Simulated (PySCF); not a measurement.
Isomers of C4H6N2.

All values: CAM-B3LYP/def2-SVPD (PySCF) at PBE0-D3(BJ)/def2-SVP geometries, gas phase, one conformer each. Core orbitals are frozen in the response; Δα² is half the sum of the squared differences of the principal polarisabilities.

Question: Rank by dipole moment, highest first.
A. `Cc1cnc[nH]1`
B. `Cn1cccn1`
C. `c1cnc([nH]1)C`

Answer: A (4.06 D), C (3.69 D), B (2.42 D).

All values together:

| SMILES | μ (D) | HOMO (eV) | LUMO (eV) | α (Å³) | Δα (Å³) | ΔSCF removal energy (eV) |
| --- | --- | --- | --- | --- | --- | --- |
| Cn1ccnc1 | 4.17 | -7.89 | 1.12 | 8.78 | 4.18 | – |
| Cc1cnc[nH]1 | 4.06 | -7.67 | 1.09 | 8.82 | 4.34 | – |
| Cc1ncc[nH]1 | 3.69 | -7.68 | 1.16 | 8.84 | 4.41 | – |
| Cn1cccn1 | 2.42 | -8.39 | 1.33 | 8.85 | 4.35 | 9.22 |

A dash marks a removal energy that wasn't run or isn't settled.

Run times: 4 timed runs behind this (TDDFT CAM-B3LYP/def2-SVPD; inputs of 12 atoms) needed 17 to 79 s of wall time each, on one thread of Arm Neoverse V1 or Arm Neoverse V2 (where recorded). Some hosts were shared, so the times are rough.
